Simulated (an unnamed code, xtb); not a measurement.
Loss of H2: C3H4O3 → C3H2O3 + H2

Species: C3H4O3 (ethylene carbonate) `O=C1OCCO1`, singlet; C3H2O3 (vinylene carbonate) `O=c1occo1`, singlet; H2 (hydrogen), singlet. 

Shapes, held fixed at every level: PBE0-D4/def2-TZVP. Programs: unnamed code, xtb 6.7.1, xtb 6.7.1 later snapshot. The zero-point and thermal change to 298 K, harmonic and unscaled (PBE0-D4/def2-TZVP), is -30.3 kJ/mol.

| level | kind | ΔH(298 K) (kJ/mol) | less CCSD(T)/CBS estimate | core time (sum over the molecules) |
| --- | --- | --- | --- | --- |
| GFN2-xTB | semi-empirical | +119.7 | +3.8 | – |
| PBE-D4/def2-TZVPP | GGA | +105.6 | -10.3 | 15 s |
| PBE0-D4/def2-TZVPP | global hybrid | +125.6 | +9.7 | 16 s |
| B2PLYP/def2-TZVPP | double hybrid | +109.7 | -6.2 | 33 s |
| MP2/def2-SVP | perturbation theory | +116.4 | +0.5 | – |
| MP2/def2-TZVPP | perturbation theory | +115.9 | 0.0 | – |
| CCSD(T)/def2-SVP | coupled cluster or CI | +116.2 | +0.3 | 40 s |
| CCSD(T)/CBS estimate | coupled cluster or CI | +115.9 | 0.0 | 20 min |

The highest level, CCSD(T)/CBS estimate, gives ΔH(298 K) = +115.9 kJ/mol; the levels span +105.6 to +125.6. The column of differences is taken from that level and isn't an error. No measured value is set beside it here. The CBS estimate extrapolates MP2 from def2-TZVPP and def2-QZVPP and adds CCSD(T) − MP2 in the triple-zeta set, cores frozen; for H2 it overshoots the exact energy by about 1 mEh. Core time is wall time times threads, on shared x86 and Arm servers, and rough.

Run times, on various Arm Neoverse and Intel Xeon processors (where recorded), for example: PBE0-D4/def2-TZVP vibrational analysis in the unnamed code (3 runs, 2 to 10 atoms), 0.15 s to 2.2 min each on 2 to 4 threads. The times give a sense of scale. Some hosts were shared, and the unnamed code was a development build.
